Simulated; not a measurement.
# Ligand exchange: CF4 + MgH(OH) → CHF3O + MgHF

Species: CF4 (tetrafluoromethane) `FC(F)(F)F`, singlet; MgH(OH), singlet; CHF3O `OC(F)(F)F`, singlet; MgHF `[F][MgH]`, singlet. The partners trade F for OH: C–F and Mg–OH bonds give way to C–OH and Mg–F.

Shapes, held fixed at every level: PBE0-D4/def2-TZVP. Programs: an electronic-structure code. The zero-point and thermal change to 298 K, harmonic and unscaled (PBE0-D4/def2-TZVP), is +2.8 kJ/mol.

```json
{"level": "r2SCAN-D4/def2-TZVPP", "kind": "meta-GGA", "ΔH(298 K) (kJ/mol)": "-63.5", "less CCSD(T)/def2-TZVPP": "-0.3", "core time (sum over the molecules)": "16 s"}
{"level": "B3LYP-D4/def2-TZVPP", "kind": "global hybrid", "ΔH(298 K) (kJ/mol)": "-66.7", "less CCSD(T)/def2-TZVPP": "-3.5", "core time (sum over the molecules)": "14 s"}
{"level": "BHLYP-D4/def2-TZVPP", "kind": "global hybrid", "ΔH(298 K) (kJ/mol)": "-65.2", "less CCSD(T)/def2-TZVPP": "-2.0", "core time (sum over the molecules)": "11 s"}
{"level": "r2SCAN0-D4/def2-TZVPP", "kind": "global hybrid", "ΔH(298 K) (kJ/mol)": "-63.5", "less CCSD(T)/def2-TZVPP": "-0.3", "core time (sum over the molecules)": "16 s"}
{"level": "wB97M-V/def2-TZVPP", "kind": "range-separated hybrid", "ΔH(298 K) (kJ/mol)": "-64.6", "less CCSD(T)/def2-TZVPP": "-1.4", "core time (sum over the molecules)": "34 s"}
{"level": "wB97X-V/def2-TZVPP", "kind": "range-separated hybrid", "ΔH(298 K) (kJ/mol)": "-65.8", "less CCSD(T)/def2-TZVPP": "-2.6", "core time (sum over the molecules)": "26 s"}
{"level": "MP2/def2-SVP", "kind": "perturbation theory", "ΔH(298 K) (kJ/mol)": "-68.5", "less CCSD(T)/def2-TZVPP": "-5.3", "core time (sum over the molecules)": "–"}
{"level": "CCSD(T)/def2-TZVPP", "kind": "coupled cluster or CI", "ΔH(298 K) (kJ/mol)": "-63.2", "less CCSD(T)/def2-TZVPP": "0.0", "core time (sum over the molecules)": "90 s"}
```

The highest level, CCSD(T)/def2-TZVPP, gives ΔH(298 K) = -63.2 kJ/mol; the levels span -68.5 to -63.2. The column of differences is taken from that level and isn't an error. No measured value is set beside it here. Outer-core shells of Mg are correlated in most correlated rows, in sets that cover them unevenly. Core time is wall time times threads, on shared x86 and Arm servers, and rough.

Cost: 36 timed runs behind this (inputs of 3 to 6 atoms) took 0.25 to 60 s of wall time each (median 2 s), on 2 to 4 threads of Arm Neoverse V1 (where recorded). Among them: CCSD(T)/def2-SVP single point (4 runs), 0.25 to 2.5 s each; B3LYP-D4/def2-TZVPP single point (4 runs), 0.5 to 2.9 s each; r2SCAN-D4/def2-TZVPP single point (4 runs), 0.85 to 2.7 s each; wB97X-V/def2-TZVPP single point (4 runs), 1.3 to 4.8 s each; wB97M-V/def2-TZVPP single point (4 runs), 1.7 to 6.5 s each; PBE0-D4/def2-TZVP vibrational analysis (4 runs), 4.2 to 60 s each. The times give a sense of scale, and aren't a controlled comparison. Some hosts were shared with other jobs. The program was a development build.
